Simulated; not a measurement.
System: anti-La2O3-type Mg3Sb2. Method: revPBE (PAW).

Run with plane-wave cutoff 520 eV, 12×12×6 k mesh (along the axes of the cell as run), Fermi–Dirac smearing 0.01 eV, scalar-relativistic PAW data made under PBE.

Cell (relaxed at this level):

Mg₃Sb₂ is modelled in the trigonal space group P-3m1 (No. 164), Pearson symbol hP5. Conventional cell: a = 4.631 Å, b = 4.631 Å, c = 7.327 Å, α = 90.00°, β = 90.00°, γ = 120.00°. Mg1 on 1a sees 6 Sb at 3.147 Å (octahedral). Mg2 on 2d has 4 Sb at 2.866–2.976 Å (tetrahedral). Sb on 2d is surrounded by 4 Mg at 2.866–2.976 Å and 3 Mg at 3.147 Å. (Neighbours: up to the widest gap in distance over summed covalent radii, below 1.35, at either atom; cation-cation and far metal-metal contacts left out.)

Question: Estimate the bulk modulus, band gap, smallest direct gap on the k points sampled and pressure derivative B′ of the bulk modulus that the calculation returns.

Answer: 
* **bulk modulus**: 39.7 GPa
* **band gap**: 0.14 eV
* **smallest direct gap on the k points sampled**: 0.99 eV
* **pressure derivative B′ of the bulk modulus**: 4.3

Note: the bulk modulus comes from volumes at which shape and atoms were relaxed.

Spin–orbit coupling is not included; it can close the smallest gap of 0.14 eV.

Computed values are for the static lattice.

Cost on a shared machine: roughly 8 core-minutes.

The program is an electronic-structure code.
